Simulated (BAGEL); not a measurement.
**C5H10O (2-pentanone) at 3 levels**

Wanted: a comparison of 3 runs (B3LYP/6-31G*, PBE0/6-31G*, RI-MP2/6-31G*) of C5H10O (2-pentanone). 

The calculation is run with BAGEL 1.2.2.

2 further runs of the same task are left out: 2 set aside as unsound or not needed.

**1. The structure to begin with**

The species is C5H10O (16 atoms), meant as a singlet with charge 0. SMILES: `CCCC(C)=O`. The shape is that of a PBE0-D4/def2-TZVP optimisation. This is one conformer, not always the lowest.

Bond lengths: C1–C2 1.519 Å, C2–C3 1.528 Å, C3–C4 1.511 Å, C4–C5 1.507 Å, C4–O6 1.207 Å, C1–H7 1.092 Å, C1–H8 1.094 Å, C1–H9 1.093 Å, C2–H10 1.095 Å, C2–H11 1.094 Å, C3–H12 1.097 Å, C3–H13 1.092 Å, C5–H14 1.088 Å, C5–H15 1.094 Å, C5–H16 1.093 Å. Some angles: C1–C2–C3 112.8°, C2–C3–C4 113.9°, C3–C4–C5 117.1°, C3–C4–O6 121.6°, C5–C4–O6 121.3°, C1–C2–H10 110.1°, C1–C2–H11 109.7°, C3–C2–H10 109.8°, C3–C2–H11 108.3°, C2–C1–H7 111.3°.

**2. The energy at B3LYP/6-31G(d) (density fitting with cc-pvqz-jkfit, spherical functions) (run 1)**

calc.json reads:

```json
{ "bagel": [

{
  "title": "molecule",
  "basis": "6-31gs.json",
  "df_basis": "cc-pvqz-jkfit",
  "angstrom": true,
  "geometry": [
    { "atom": "C", "xyz": [      -0.554370,       1.791640,       0.172880 ] },
    { "atom": "C", "xyz": [      -0.968650,       0.532300,      -0.569370 ] },
    { "atom": "C", "xyz": [       0.223760,      -0.267360,      -1.090970 ] },
    { "atom": "C", "xyz": [       1.148180,      -0.765900,      -0.004170 ] },
    { "atom": "C", "xyz": [       0.536060,      -1.611660,       1.083050 ] },
    { "atom": "O", "xyz": [       2.325280,      -0.500640,      -0.004250 ] },
    { "atom": "H", "xyz": [      -1.425360,       2.352640,       0.517910 ] },
    { "atom": "H", "xyz": [       0.060420,       1.561900,       1.047690 ] },
    { "atom": "H", "xyz": [       0.035570,       2.448760,      -0.471150 ] },
    { "atom": "H", "xyz": [      -1.585170,      -0.099570,       0.078090 ] },
    { "atom": "H", "xyz": [      -1.602870,       0.798330,      -1.420040 ] },
    { "atom": "H", "xyz": [      -0.139370,      -1.143150,      -1.642430 ] },
    { "atom": "H", "xyz": [       0.823220,       0.334760,      -1.777260 ] },
    { "atom": "H", "xyz": [       1.323700,      -2.078310,       1.671700 ] },
    { "atom": "H", "xyz": [      -0.070470,      -0.981680,       1.740710 ] },
    { "atom": "H", "xyz": [      -0.129930,      -2.372080,       0.667610 ] }
  ]
},

{ "title": "ks", "xc_func": "b3lyp" },

{ "title": "print", "file": "orbitals.molden", "orbitals": true }

]}
```

The basis set 6-31G* is read from a file made from the Basis Set Exchange's data (not shown).

On the command line:

```sh
$ BAGEL_NUM_THREADS=1 BAGEL calc.json > calc.out
```

The program printed:

```text
* using 1 threads per process

  ===============================================================
  ===============================================================

  *** Geometry ***

  { "atom" : "C", "xyz" : [     -1.047607,      3.385709,      0.326696 ] },
  { "atom" : "C", "xyz" : [     -1.830483,      1.005901,     -1.075953 ] },
  { "atom" : "C", "xyz" : [      0.422845,     -0.505237,     -2.061635 ] },
  { "atom" : "C", "xyz" : [      2.169746,     -1.447341,     -0.007880 ] },
  { "atom" : "C", "xyz" : [      1.013007,     -3.045596,      2.046668 ] },
  { "atom" : "O", "xyz" : [      4.394142,     -0.946072,     -0.008031 ] },
  { "atom" : "H", "xyz" : [     -2.693540,      4.445845,      0.978708 ] },
  { "atom" : "H", "xyz" : [      0.114177,      2.951563,      1.979847 ] },
  { "atom" : "H", "xyz" : [      0.067218,      4.627486,     -0.890344 ] },
  { "atom" : "H", "xyz" : [     -2.995537,     -0.188160,      0.147569 ] },
  { "atom" : "H", "xyz" : [     -3.028985,      1.508625,     -2.683487 ] },
  { "atom" : "H", "xyz" : [     -0.263371,     -2.160240,     -3.103743 ] },
  { "atom" : "H", "xyz" : [      1.555660,      0.632605,     -3.358535 ] },
  { "atom" : "H", "xyz" : [      2.501430,     -3.927437,      3.159055 ] },
  { "atom" : "H", "xyz" : [     -0.133169,     -1.855106,      3.289465 ] },
  { "atom" : "H", "xyz" : [     -0.245532,     -4.482582,      1.261600 ] },

  Number of auxiliary basis functions:     1146

  Since a DF basis is specified, we compute 2- and 3-index integrals:
    o Being stored without compression. Storage requirement is 0.099 GB

  Number of basis functions:      104
  Number of electrons      :       48

    * METHOD: MOLECULE                             1.84

  *** Kohn-Sham DFT ***

    * Removing 34086 points whose weight is below 1.00e-10
    * Grid points: 204410

  === Nuclear Repulsion ===
   242.5636713144

       - DIIS with orbital gradients will be used.

  === KS iteration (b3lyp / 6-31gs.json) ===
      0       -214.86642816          0.15439784           1.06
      1       -183.99364273          0.12761229           1.05
      2       -161.58707722          0.19804382           1.06
      3       -242.01175245          0.12978823           1.04
      4       -256.29968183          0.08296805           1.07
      5       -268.15659719          0.05498742           1.08
      6       -265.68165135          0.06697002           1.08
      7       -235.30565308          0.15595242           1.07
      8       -271.27934120          0.02553091           1.07
      9       -271.49872040          0.01892293           1.08
     10       -271.74503081          0.00651800           1.08
     11       -271.76660743          0.00342129           1.08
     12       -271.77507627          0.00078004           1.07
     13       -271.77547705          0.00022455           1.06
     14       -271.77551317          0.00006758           1.07
     15       -271.77551667          0.00001052           1.05
     16       -271.77551674          0.00000380           1.08
     17       -271.77551675          0.00000248           1.07
     18       -271.77551676          0.00000032           1.07
     19       -271.77551676          0.00000017           1.05
     20       -271.77551676          0.00000004           1.05
     21       -271.77551676          0.00000002           1.06
     22       -271.77551676          0.00000001           1.07
    * SCF iteration converged.

    * Permanent dipole moment:
           (    1.109146,     0.155299,    -0.003114) a.u.

    * METHOD: KS                                  26.24

    * METHOD: PRINT                                0.02

  ===============================================================
```

Wall time 29 s (1 thread of Arm Neoverse V2, shared host); peak memory 0.96 GiB.

**3. A single-point energy at PBE0/6-31G(d) (density fitting with cc-pvqz-jkfit, spherical functions) (run 2)**

input.json reads:

```json
{ "bagel" : [

{
  "title" : "molecule",
  "basis" : "6-31gs.json",
  "df_basis" : "cc-pvqz-jkfit",
  "angstrom" : true,
  "geometry" : [
    { "atom" : "C", "xyz" : [   -0.554370,    1.791640,    0.172880 ] },
    { "atom" : "C", "xyz" : [   -0.968650,    0.532300,   -0.569370 ] },
    { "atom" : "C", "xyz" : [    0.223760,   -0.267360,   -1.090970 ] },
    { "atom" : "C", "xyz" : [    1.148180,   -0.765900,   -0.004170 ] },
    { "atom" : "C", "xyz" : [    0.536060,   -1.611660,    1.083050 ] },
    { "atom" : "O", "xyz" : [    2.325280,   -0.500640,   -0.004250 ] },
    { "atom" : "H", "xyz" : [   -1.425360,    2.352640,    0.517910 ] },
    { "atom" : "H", "xyz" : [    0.060420,    1.561900,    1.047690 ] },
    { "atom" : "H", "xyz" : [    0.035570,    2.448760,   -0.471150 ] },
    { "atom" : "H", "xyz" : [   -1.585170,   -0.099570,    0.078090 ] },
    { "atom" : "H", "xyz" : [   -1.602870,    0.798330,   -1.420040 ] },
    { "atom" : "H", "xyz" : [   -0.139370,   -1.143150,   -1.642430 ] },
    { "atom" : "H", "xyz" : [    0.823220,    0.334760,   -1.777260 ] },
    { "atom" : "H", "xyz" : [    1.323700,   -2.078310,    1.671700 ] },
    { "atom" : "H", "xyz" : [   -0.070470,   -0.981680,    1.740710 ] },
    { "atom" : "H", "xyz" : [   -0.129930,   -2.372080,    0.667610 ] }
  ]
},
{ "title" : "ks", "xc_func" : "pbe0" },
{ "title" : "print", "file" : "orbitals.molden", "orbitals" : true }

]}
```

The basis set 6-31G* is read from a file made from the Basis Set Exchange's data (not shown).

On the command line:

```sh
$ BAGEL_NUM_THREADS=1 BAGEL input.json > input.out
```

The program printed:

```text
* using 1 threads per process

  ===============================================================
  ===============================================================

  *** Geometry ***

  { "atom" : "C", "xyz" : [     -1.047607,      3.385709,      0.326696 ] },
  { "atom" : "C", "xyz" : [     -1.830483,      1.005901,     -1.075953 ] },
  { "atom" : "C", "xyz" : [      0.422845,     -0.505237,     -2.061635 ] },
  { "atom" : "C", "xyz" : [      2.169746,     -1.447341,     -0.007880 ] },
  { "atom" : "C", "xyz" : [      1.013007,     -3.045596,      2.046668 ] },
  { "atom" : "O", "xyz" : [      4.394142,     -0.946072,     -0.008031 ] },
  { "atom" : "H", "xyz" : [     -2.693540,      4.445845,      0.978708 ] },
  { "atom" : "H", "xyz" : [      0.114177,      2.951563,      1.979847 ] },
  { "atom" : "H", "xyz" : [      0.067218,      4.627486,     -0.890344 ] },
  { "atom" : "H", "xyz" : [     -2.995537,     -0.188160,      0.147569 ] },
  { "atom" : "H", "xyz" : [     -3.028985,      1.508625,     -2.683487 ] },
  { "atom" : "H", "xyz" : [     -0.263371,     -2.160240,     -3.103743 ] },
  { "atom" : "H", "xyz" : [      1.555660,      0.632605,     -3.358535 ] },
  { "atom" : "H", "xyz" : [      2.501430,     -3.927437,      3.159055 ] },
  { "atom" : "H", "xyz" : [     -0.133169,     -1.855106,      3.289465 ] },
  { "atom" : "H", "xyz" : [     -0.245532,     -4.482582,      1.261600 ] },

  Number of auxiliary basis functions:     1146

  Since a DF basis is specified, we compute 2- and 3-index integrals:
    o Being stored without compression. Storage requirement is 0.099 GB

  Number of basis functions:      104
  Number of electrons      :       48

    * METHOD: MOLECULE                             1.86

  *** Kohn-Sham DFT ***

    * Removing 34086 points whose weight is below 1.00e-10
    * Grid points: 204410

  === Nuclear Repulsion ===
   242.5636713144

       - DIIS with orbital gradients will be used.

  === KS iteration (pbe0 / 6-31gs.json) ===
      0       -214.54192901          0.15398588           1.05
      1       -184.32566675          0.12696708           1.01
      2       -162.94274998          0.19967337           1.03
      3       -241.87087478          0.12917565           1.04
      4       -256.21767098          0.08191772           1.05
      5       -268.02020856          0.05260203           1.04
      6       -268.01785846          0.04942383           1.05
      7       -245.42320817          0.10813241           1.06
      8       -271.12292663          0.02045224           1.06
      9       -271.10590050          0.02288826           1.06
     10       -271.44210567          0.00358303           1.05
     11       -271.44966888          0.00131655           1.03
     12       -271.45081531          0.00034437           1.04
     13       -271.45089102          0.00016461           1.04
     14       -271.45091369          0.00002097           1.05
     15       -271.45091399          0.00000464           1.06
     16       -271.45091400          0.00000245           1.07
     17       -271.45091401          0.00000106           1.04
     18       -271.45091401          0.00000026           1.04
     19       -271.45091401          0.00000013           1.06
     20       -271.45091401          0.00000004           1.08
     21       -271.45091401          0.00000001           1.06
     22       -271.45091401          0.00000000           1.04
    * SCF iteration converged.

    * Permanent dipole moment:
           (    1.123973,     0.156643,    -0.001632) a.u.

    * METHOD: KS                                  25.83

    * METHOD: PRINT                                0.02

  ===============================================================
```

Wall time 28 s (1 thread of Arm Neoverse V2, shared host); peak memory 0.96 GiB.

**4. A single-point energy at RI-MP2/6-31G(d) (density fitting with cc-pvqz-jkfit, spherical functions) (run 3)**

job.json reads:

```json
{ "bagel" : [

{
  "title" : "molecule",
  "basis" : "6-31gs.json",
  "df_basis" : "cc-pvqz-jkfit",
  "angstrom" : "true",
  "geometry" : [
    { "atom" : "C", "xyz" : [   -0.554370,    1.791640,    0.172880 ] },
    { "atom" : "C", "xyz" : [   -0.968650,    0.532300,   -0.569370 ] },
    { "atom" : "C", "xyz" : [    0.223760,   -0.267360,   -1.090970 ] },
    { "atom" : "C", "xyz" : [    1.148180,   -0.765900,   -0.004170 ] },
    { "atom" : "C", "xyz" : [    0.536060,   -1.611660,    1.083050 ] },
    { "atom" : "O", "xyz" : [    2.325280,   -0.500640,   -0.004250 ] },
    { "atom" : "H", "xyz" : [   -1.425360,    2.352640,    0.517910 ] },
    { "atom" : "H", "xyz" : [    0.060420,    1.561900,    1.047690 ] },
    { "atom" : "H", "xyz" : [    0.035570,    2.448760,   -0.471150 ] },
    { "atom" : "H", "xyz" : [   -1.585170,   -0.099570,    0.078090 ] },
    { "atom" : "H", "xyz" : [   -1.602870,    0.798330,   -1.420040 ] },
    { "atom" : "H", "xyz" : [   -0.139370,   -1.143150,   -1.642430 ] },
    { "atom" : "H", "xyz" : [    0.823220,    0.334760,   -1.777260 ] },
    { "atom" : "H", "xyz" : [    1.323700,   -2.078310,    1.671700 ] },
    { "atom" : "H", "xyz" : [   -0.070470,   -0.981680,    1.740710 ] },
    { "atom" : "H", "xyz" : [   -0.129930,   -2.372080,    0.667610 ] }
  ]
},
{
  "title" : "hf"
},
{
  "title" : "mp2",
  "ncore" : 6
}

]}
```

The basis set 6-31G* is read from a file made from the Basis Set Exchange's data (not shown).

On the command line:

```sh
$ BAGEL_NUM_THREADS=1 BAGEL job.json > job.out
```

The program printed:

```text
* using 1 threads per process

  ===============================================================
  ===============================================================

  *** Geometry ***

  { "atom" : "C", "xyz" : [     -1.047607,      3.385709,      0.326696 ] },
  { "atom" : "C", "xyz" : [     -1.830483,      1.005901,     -1.075953 ] },
  { "atom" : "C", "xyz" : [      0.422845,     -0.505237,     -2.061635 ] },
  { "atom" : "C", "xyz" : [      2.169746,     -1.447341,     -0.007880 ] },
  { "atom" : "C", "xyz" : [      1.013007,     -3.045596,      2.046668 ] },
  { "atom" : "O", "xyz" : [      4.394142,     -0.946072,     -0.008031 ] },
  { "atom" : "H", "xyz" : [     -2.693540,      4.445845,      0.978708 ] },
  { "atom" : "H", "xyz" : [      0.114177,      2.951563,      1.979847 ] },
  { "atom" : "H", "xyz" : [      0.067218,      4.627486,     -0.890344 ] },
  { "atom" : "H", "xyz" : [     -2.995537,     -0.188160,      0.147569 ] },
  { "atom" : "H", "xyz" : [     -3.028985,      1.508625,     -2.683487 ] },
  { "atom" : "H", "xyz" : [     -0.263371,     -2.160240,     -3.103743 ] },
  { "atom" : "H", "xyz" : [      1.555660,      0.632605,     -3.358535 ] },
  { "atom" : "H", "xyz" : [      2.501430,     -3.927437,      3.159055 ] },
  { "atom" : "H", "xyz" : [     -0.133169,     -1.855106,      3.289465 ] },
  { "atom" : "H", "xyz" : [     -0.245532,     -4.482582,      1.261600 ] },

  Number of auxiliary basis functions:     1146

  Since a DF basis is specified, we compute 2- and 3-index integrals:
    o Being stored without compression. Storage requirement is 0.099 GB

  Number of basis functions:      104
  Number of electrons      :       48

    * METHOD: MOLECULE                             1.87

  *** RHF ***

  === Nuclear Repulsion ===
   242.5636713144

      * DIIS with orbital gradients will be used.

  === RHF iteration (6-31gs.json) ===
      0       -269.76207533          0.01700016           0.39
      1       -269.93669922          0.01123471           0.38
      2       -270.02182994          0.00228955           0.38
      3       -270.02658458          0.00075801           0.38
      4       -270.02713117          0.00017002           0.38
      5       -270.02720452          0.00007198           0.38
      6       -270.02721565          0.00002850           0.38
      7       -270.02721714          0.00000737           0.37
      8       -270.02721722          0.00000140           0.38
      9       -270.02721723          0.00000076           0.38
     10       -270.02721723          0.00000022           0.38
     11       -270.02721723          0.00000007           0.38
     12       -270.02721723          0.00000004           0.38
     13       -270.02721723          0.00000002           0.39
     14       -270.02721723          0.00000001           0.39
    * SCF iteration converged.

    * Permanent dipole moment:
           (    1.274542,     0.189620,     0.006712) a.u.

    * METHOD: HF                                   6.44

  *** RHF ***

  === Nuclear Repulsion ===
   242.5636713144

      * DIIS with orbital gradients will be used.

  === RHF iteration (6-31gs.json) ===
      0       -270.02721723          0.00000001           0.38
    * SCF iteration converged.

    * Permanent dipole moment:
           (    1.274542,     0.189620,     0.006712) a.u.

  === DF-MP2 calculation ===

    * freezing 6 orbitals
    * 3-index integral transformation done
    * assembly done

      MP2 correlation energy:   -0.8166427148      0.34

      MP2 total energy:       -270.8438599413

    * METHOD: MP2                                  1.13

  ===============================================================
```

Run time: 9.9 s. Hardware: 1 thread of Arm Neoverse V2, shared host; peak memory 0.32 GiB.

**5. The series**

```
run                                                                    level  frozen core orbitals  energy (Eh)  dipole moment (D)  HOMO energy (eV)  LUMO energy (eV)  wall time
  1   B3LYP/6-31G* (density fitting with cc-pvqz-jkfit, spherical functions)                     –  -271.775517               2.85             -6.47             -0.19       29 s
  2    PBE0/6-31G* (density fitting with cc-pvqz-jkfit, spherical functions)                     –  -271.450914               2.88             -6.77              0.03       28 s
  3  RI-MP2/6-31G* (density fitting with cc-pvqz-jkfit, spherical functions)                     6  -270.843860                  –                 –                 –      9.9 s
```

**6. What came out**

| quantity | value |
| --- | --- |
| run 3: total energy | -270.84386 Eh |
| run 3: correlation energy (6 core orbitals frozen) | -816.6 mEh |

**Reading.** Totals of different functionals can't be ranked against each other. All runs together took 66 s, the longest 29 s.
